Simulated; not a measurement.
# C₂H₆S₂: an energy map over two coordinates

The runs use an electronic-structure code; RKS BHLYP-D4/def2-TZVP.

## 1. The starting structure

SMILES `CSCS`, 10 atoms, charge 0, spin multiplicity 1.

Atoms are counted from 1 here; the program's logs count them from 0.

Bond lengths: C1–S2 1.817 Å, C1–H5 1.109 Å, C1–H6 1.107 Å, C1–H7 1.109 Å, S2–C3 1.820 Å, C3–S4 1.837 Å, C3–H8 1.108 Å, C3–H9 1.110 Å, S4–H10 1.363 Å. Angles: S2–C1–H5 111.8°, S2–C1–H6 107.1°, S2–C1–H7 109.6°, H5–C1–H6 109.1°, H5–C1–H7 109.8°, H6–C1–H7 109.4°, C1–S2–C3 99.7°, S2–C3–S4 117.1°, S2–C3–H8 105.6°, S2–C3–H9 110.9°, S4–C3–H8 110.7°, S4–C3–H9 104.6°, H8–C3–H9 107.8°, C3–S4–H10 95.6°.

Geometry (Å):

```xyz
10

C    -1.15117    0.89860   -0.60071
S    -0.40347    0.66347    1.03832
C     0.49584   -0.89191    0.74541
S     1.79834   -0.87455   -0.55058
H    -1.94819    0.15313   -0.80000
H    -1.59343    1.91288   -0.61393
H    -0.36637    0.82865   -1.38159
H     0.92403   -1.17674    1.72659
H    -0.20021   -1.69819    0.43256
H     2.52773    0.13355    0.00683
```

This geometry comes from a loose relaxation at PBE in a small basis, which is not shown.

## 3. Plan of the scan

First coordinate, angle C1–S2–C3 (carried through 180): 9 values from 82.6 to 277.4 °. Second coordinate, change of the bonds S2–C1, S2–C3, all alike: 9 values from −0.197 to 0.305 Å.

Nothing else is relaxed (all other coordinates rigid). Energies count from the relaxed molecule at the same level. Points are written as (first, second).

(The set-up runs are not shown.)

## 4. The run at (106.9°, 0.305 Å)

input.yaml

```yaml
crystal:
  periodic: [false, false, false]
  atoms:
    - { symbol: C, position_ang: [-1.323452, 1.03341, -0.837546] }
    - { symbol: S, position_ang: [-0.360021, 0.682654, 0.994776] }
    - { symbol: C, position_ang: [0.675782, -1.132641, 0.801841] }
    - { symbol: S, position_ang: [2.014038, -1.184349, -0.415161] }
    - { symbol: H, position_ang: [-2.061694, 0.268049, -1.041367] }
    - { symbol: H, position_ang: [-1.822553, 1.989067, -0.751386] }
    - { symbol: H, position_ang: [-0.604546, 1.077448, -1.643885] }
    - { symbol: H, position_ang: [1.059085, -1.365001, 1.784961] }
    - { symbol: H, position_ang: [-0.003304, -1.925151, 0.513707] }
    - { symbol: H, position_ang: [2.73351, -0.189246, 0.100297] }
basis:
  gaussian: { orbitals: def2-TZVP }
hamiltonian:
  xc: { name: BHLYP }
  dispersion: d4
output:
  forces: true
```

Run with:

```
$ dft run input.yaml --threads 1 --pin off --max-ram 2560MiB --backend cpu --events-out ev --progress --plain --runs-dir out
```

Q: Estimate wall time and peak memory on 1 thread of Intel Xeon Platinum 8488C (Sapphire Rapids), shared host.

About 5.2 s, with a peak of 0.4 GiB.
